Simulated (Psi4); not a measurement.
# UHF/cc-pVTZ run of SiH3 (silyl radical)

Aim: the vertical ionisation energy of SiH3 (silyl radical) at UHF/cc-pVTZ, from 2 runs. 

Program for the calculation: Psi4 1.11.

### Step 1. The system as given

The species is SiH3 (4 atoms), meant as a doublet with charge 0. SMILES: `[SiH3]`. The shape is that of a PBE0-D4/def2-TZVP optimisation.

Bond lengths: Si1–H2 1.486 Å, Si1–H3 1.486 Å, Si1–H4 1.486 Å. Angles: H2–Si1–H3 111.2°, H2–Si1–H4 111.2°, H3–Si1–H4 111.2°.

### Step 2. A single-point energy at UHF/cc-pVTZ

The input, run.py:

```python
import psi4

psi4.set_memory('1600 MB')
psi4.set_num_threads(1)
psi4.set_output_file('run.log', False)

mol = psi4.geometry("""
0 2
Si     0.293780    -0.026900    -0.164030
H      0.559150     0.665300     1.123900
H     -0.224040    -1.401650     0.060130
H     -0.628890     0.763250    -1.019990
units angstrom
symmetry c1
""")

psi4.set_options({
    'reference': 'uhf',
    'puream': True,
    'e_convergence': 1e-09,
    'd_convergence': 1e-08,
    'scf_type': 'pk',
    'maxiter': 100,
})

e_tot, wfn = psi4.energy("hf/cc-pVTZ", return_wfn=True)
psi4.oeprop(wfn, "LOWDIN_CHARGES", "MULLIKEN_CHARGES", "DIPOLE")
print(f'hf/cc-pVTZ energy: {e_tot:.10f} Eh')
```

Run with:

```
python run.py
```

run.log:

```text
h
    h
    h

    -----------------------------------------------------------------------

    Memory:     1.5 GiB
    Threads:    1
                ecpint, einsums, f̶o̶r̶t̶e̶, gauxc, gcp, g̶d̶m̶a̶, geometric, g̶p̶u̶_̶d̶f̶c̶c̶,
                i̶n̶t̶e̶g̶r̶a̶t̶o̶r̶x̶x̶, i̶p̶i̶, libefp, m̶d̶i̶, m̶p̶2̶d̶, m̶r̶c̶c̶, ooo,
                o̶p̶e̶n̶f̶e̶r̶m̶i̶o̶n̶p̶s̶i̶4̶, pcmsolver, p̶s̶i̶4̶f̶o̶c̶k̶c̶i̶, p̶s̶i̶x̶a̶s̶,
                p̶y̶e̶i̶n̶s̶u̶m̶s̶, r̶e̶s̶p̶, s̶i̶m̶i̶n̶t̶, s̶n̶s̶m̶p̶2̶,
                v̶2̶r̶d̶m̶_̶c̶a̶s̶s̶c̶f̶

   => Loading Basis Set <=

    Name: CC-PVTZ
    Role: ORBITAL
    Keyword: BASIS

         ---------------------------------------------------------
                                   SCF
                              UHF Reference
                        1 Threads,   1525 MiB Core
         ---------------------------------------------------------

  ==> Geometry <==

    Molecular point group: c1
    Full point group: C1

    Geometry (in Angstrom), charge = 0, multiplicity = 2:

       Center              X                  Y                   Z               Mass
    ------------   -----------------  -----------------  -----------------  -----------------
         SI           0.038203226073    -0.003498082856    -0.021330828105    27.976926534650
         H            0.303573226073     0.688701917144     1.266599171895     1.007825032230
         H           -0.479616773927    -1.378248082856     0.202829171895     1.007825032230
         H           -0.884466773927     0.786651917144    -0.877290828105     1.007825032230

  Running in c1 symmetry.

  Rotational constants: A =      4.70245  B =      4.70238  C =      2.77977 [cm^-1]
  Rotational constants: A = 140975.81792  B = 140973.94612  C =  83335.43846 [MHz]
  Nuclear repulsion =   15.603296005737015

  Charge       = 0
  Multiplicity = 2
  Electrons    = 17
  Nalpha       = 9
  Nbeta        = 8

  ==> Algorithm <==

  SCF Algorithm Type is PK.
  DIIS enabled.
  MOM disabled.
  Fractional occupation disabled.
  Guess Type is SAD.
  Energy threshold   = 1.00e-09
  Density threshold  = 1.00e-08
  Integral threshold = 1.00e-12

  ==> Primary Basis <==

  Basis Set: CC-PVTZ
    Blend: CC-PVTZ
    Number of shells: 30
    Number of basis functions: 76
    Number of Cartesian functions: 84
    Spherical Harmonics?: true
    Max angular momentum: 3

  ==> Integral Setup <==

  Using in-core PK algorithm.
   Calculation information:
      Number of atoms:                   4
      Number of AO shells:              30
      Number of primitives:             84
      Number of atomic orbitals:        84
      Number of basis functions:        76

      Integral cutoff                 1.00e-12
      Number of threads:                 1

  Performing in-core PK
  Using 8564402 doubles for integral storage.
  We computed 108345 shell quartets total.
  Whereas there are 108345 unique shell quartets.

  ==> DiskJK: Disk-Based J/K Matrices <==

    J tasked:                  Yes
    K tasked:                  Yes
    wK tasked:                  No
    Memory [MiB]:             1144
    Schwarz Cutoff:          1E-12

  Minimum eigenvalue in the overlap matrix is 3.0691464920E-03.
  Reciprocal condition number of the overlap matrix is 6.3664816532E-04.
    Using symmetric orthogonalization.

  ==> Pre-Iterations <==

  SCF Guess: Superposition of Atomic Densities via on-the-fly atomic UHF (no occupation information).

   -------------------------
    Irrep   Nso     Nmo
   -------------------------
     A         76      76
   -------------------------
    Total      76      76
   -------------------------

  ==> Iterations <==

                        Total Energy        Delta E     RMS |[F,P]|

   @UHF iter SAD:  -290.10681439171867   -2.90107e+02   0.00000e+00
   @UHF iter   1:  -290.61570142471811   -5.08887e-01   1.92191e-03 DIIS/ADIIS
   @UHF iter   2:  -290.63613987761028   -2.04385e-02   6.23939e-04 DIIS/ADIIS
   @UHF iter   3:  -290.63938579486341   -3.24592e-03   2.49729e-04 DIIS/ADIIS
   @UHF iter   4:  -290.64022328710007   -8.37492e-04   6.19688e-05 DIIS
   @UHF iter   5:  -290.64028510582352   -6.18187e-05   1.87254e-05 DIIS
   @UHF iter   6:  -290.64029102018134   -5.91436e-06   6.65110e-06 DIIS
   @UHF iter   7:  -290.64029166221849   -6.42037e-07   2.32694e-06 DIIS
   @UHF iter   8:  -290.64029173974473   -7.75262e-08   5.94555e-07 DIIS
   @UHF iter   9:  -290.64029174522432   -5.47959e-09   2.25915e-07 DIIS
   @UHF iter  10:  -290.64029174609186   -8.67544e-10   6.28355e-08 DIIS
   @UHF iter  11:  -290.64029174614620   -5.43423e-11   1.33051e-08 DIIS
   @UHF iter  12:  -290.64029174614848   -2.27374e-12   2.86340e-09 DIIS
  Energy and wave function converged.

  ==> Post-Iterations <==

   @Spin Contamination Metric:   5.019057813E-03
   @S^2 Expected:                7.500000000E-01
   @S^2 Observed:                7.550190578E-01
   @S   Expected:                5.000000000E-01
   @S   Observed:                5.000000000E-01

    Orbital Energies [Eh]
    ---------------------

    Alpha Occupied:

       1A    -68.788715     2A     -6.138207     3A     -4.251051
       4A     -4.240893     5A     -4.240893     6A     -0.729450
       7A     -0.492935     8A     -0.492933     9A     -0.337275

    Alpha Virtual:

      10A      0.146885    11A      0.146886    12A      0.160154
      13A      0.263941    14A      0.302166    15A      0.302167
      16A      0.322432    17A      0.322432    18A      0.354456
      19A      0.436740    20A      0.436741    21A      0.453416
      22A      0.554086    23A      0.736242    24A      0.736243
      25A      0.836883    26A      0.897266    27A      0.897266
      28A      1.010272    29A      1.090970    30A      1.090971
      31A      1.160236    32A      1.160236    33A      1.167411
      34A      1.235915    35A      1.235917    36A      1.343893
      37A      1.439179    38A      1.446558    39A      1.446562
      40A      1.571792    41A      1.571794    42A      1.597949
      43A      1.625881    44A      1.796103    45A      1.796105
      46A      2.453367    47A      2.629613    48A      2.629616
      49A      2.796004    50A      3.133422    51A      3.133433
      52A      3.436133    53A      3.477129    54A      3.477130
      55A      3.632185    56A      3.634686    57A      3.634688
      58A      3.730837    59A      3.832276    60A      3.832285
      61A      3.873458    62A      3.879207    63A      3.879210
      64A      3.994512    65A      4.184456    66A      4.184456
      67A      4.236790    68A      4.264590    69A      4.301443
      70A      4.301443    71A      4.409536    72A      4.476060
      73A      4.476067    74A      4.943025    75A      4.943029
      76A      5.248280

    Beta Occupied:

       1A    -68.782645     2A     -6.129297     3A     -4.236806
       4A     -4.236806     5A     -4.227690     6A     -0.683675
       7A     -0.485509     8A     -0.485507

    Beta Virtual:

       9A      0.045649    10A      0.167130    11A      0.167132
      12A      0.175084    13A      0.302228    14A      0.304953
      15A      0.304954    16A      0.357575    17A      0.357575
      18A      0.420778    19A      0.457473    20A      0.457474
      21A      0.480649    22A      0.571582    23A      0.749528
      24A      0.749529    25A      0.837963    26A      0.911061
      27A      0.911061    28A      1.026916    29A      1.097862
      30A      1.097863    31A      1.189826    32A      1.189827
      33A      1.192945    34A      1.251790    35A      1.251791
      36A      1.379441    37A      1.445514    38A      1.460761
      39A      1.460765    40A      1.590879    41A      1.590881
      42A      1.604998    43A      1.632583    44A      1.799247
      45A      1.799248    46A      2.498218    47A      2.634152
      48A      2.634155    49A      2.799847    50A      3.138199
      51A      3.138210    52A      3.438418    53A      3.478579
      54A      3.478580    55A      3.635542    56A      3.636790
      57A      3.636792    58A      3.734213    59A      3.833422
      60A      3.833431    61A      3.875220    62A      3.882499
      63A      3.882501    64A      3.994907    65A      4.185485
      66A      4.185485    67A      4.239470    68A      4.267238
      69A      4.303872    70A      4.303873    71A      4.413157
      72A      4.476948    73A      4.476954    74A      4.944502
      75A      4.944506    76A      5.252651

    Final Occupation by Irrep:
              A
    DOCC [     8 ]
    SOCC [     1 ]
    NA   [     9 ]
    NB   [     8 ]

  @UHF Final Energy:  -290.64029174614848

   => Energetics <=

    Nuclear Repulsion Energy =             15.6032960057370147
    One-Electron Energy =                -433.5068877517998089
    Two-Electron Energy =                 127.2632999999142953
    Total Energy =                       -290.6402917461484776

  UHF NO Occupations:
  HONO-2 :    7  A 1.9997539
  HONO-1 :    8  A 1.9979857
  HONO-0 :    9  A 1.0000000
  LUNO+0 :   10  A 0.0020143
  LUNO+1 :   11  A 0.0002461
  LUNO+2 :   12  A 0.0002461
  LUNO+3 :   13  A 0.0000046

Computation Completed

Properties will be evaluated at   0.000000,   0.000000,   0.000000 [a0]

Properties computed using the SCF density matrix

 Multipole Moments:

 ------------------------------------------------------------------------------------
     Multipole            Electronic (a.u.)      Nuclear  (a.u.)        Total (a.u.)
 ------------------------------------------------------------------------------------

 L = 1.  Multiply by 2.5417464519 to convert [e a0] to [Debye]
 Dipole X            :          1.0063570           -0.9933632            0.0129939
 Dipole Y            :         -0.0921496            0.0909574           -0.0011922
 Dipole Z            :         -0.5619088            0.5546458           -0.0072630
 Magnitude           :                                                    0.0149336

 ------------------------------------------------------------------------------------

	total time  =          2 seconds =       0.03 minutes

Properties will be evaluated at   0.000000,   0.000000,   0.000000 [a0]
OEProp: No title given, name of density matrix used for the following properties is 'SCF alpha density'

 Multipole Moments:

 ------------------------------------------------------------------------------------
     Multipole            Electronic (a.u.)      Nuclear  (a.u.)        Total (a.u.)
 ------------------------------------------------------------------------------------

 L = 1.  Multiply by 2.5417464519 to convert [e a0] to [Debye]
 Dipole X            :          1.0063570           -0.9933632            0.0129939
 Dipole Y            :         -0.0921496            0.0909574           -0.0011922
 Dipole Z            :         -0.5619088            0.5546458           -0.0072630
 Magnitude           :                                                    0.0149336

 ------------------------------------------------------------------------------------
  Mulliken Charges: (a.u.)
   Center  Symbol    Alpha    Beta     Spin     Total
       1    SI     7.44086  6.44738  0.99348  0.11175
       2     H     0.51971  0.51754  0.00217 -0.03725
       3     H     0.51971  0.51754  0.00217 -0.03725
       4     H     0.51971  0.51754  0.00217 -0.03725

   Total alpha =  9.00000, Total beta =  8.00000, Total charge = -0.00000

  Lowdin Charges: (a.u.)
   Center  Symbol    Alpha    Beta     Spin     Total
       1    SI     7.26240  6.32531  0.93709  0.41229
       2     H     0.57920  0.55823  0.02097 -0.13743
       3     H     0.57920  0.55823  0.02097 -0.13743
       4     H     0.57920  0.55823  0.02097 -0.13743

  Total alpha =  9.00000, Total beta =  8.00000, Total charge = -0.00000
```

On the terminal:

```text
hf/cc-pVTZ energy: -290.6402917461 Eh
```

It took 2.4 s on 1 thread of Intel Xeon 6975P-C (Granite Rapids), shared host; peak memory 0.44 GiB.

(Part 1 of 2 ends here.)
